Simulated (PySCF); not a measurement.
Gas-phase reaction: 2 Al(CH3)2OH + 4 AlH(CH3)2 → C3O2 + 3 C3H8 + 3 Al2H6

Method: PySCF energies plus ideal-gas RRHO corrections (1 bar). † marks an energy on the PBE0/def2-TZVP geometry and frequencies; other levels use their own. MP2 freezes the core. All species are closed-shell singlets. Methyl groups turn as free rotors in Al(CH3)2OH, AlH(CH3)2. Al(CH3)2OH, AlH(CH3)2, Al2H6: computed as isolated molecules; such fragments, hydroxides, amides, oligomers or adducts are transient or little studied in the gas. MP2 isn't extrapolated to the basis-set limit; its ΔH°(298 K) is 508.1 kJ in def2-SVP and 674.0 kJ in def2-TZVPP. The harmonic model lacks anharmonicity and excited electronic states, which grow with temperature; levels with a mode under 35 cm⁻¹ are left out. Internal rotation in C3H8 is treated as a harmonic vibration of one conformer, which makes the entropy rough. Soft modes under 120 cm⁻¹ make the harmonic entropy rough for C3O2.

```tsv
level	ΔE electronic, kJ	ΔH°(298 K), kJ	ΔS°(298 K), J/K	ΔG°(1600 K), kJ
HF/def2-TZVP†	628	588	-26	618
MP2/def2-SVP†	548	508	-26	539
PBE/def2-SVP	518	479	-42	535
PBE0/def2-SVP†	585	545	-26	576
PBE0/def2-TZVP	659	619	-26	650
ωB97X-V/def2-TZVP†	667	627	-26	658
```
ΔH° is lowest at PBE/def2-SVP and highest at ωB97X-V/def2-TZVP†. No reference value is set beside these.
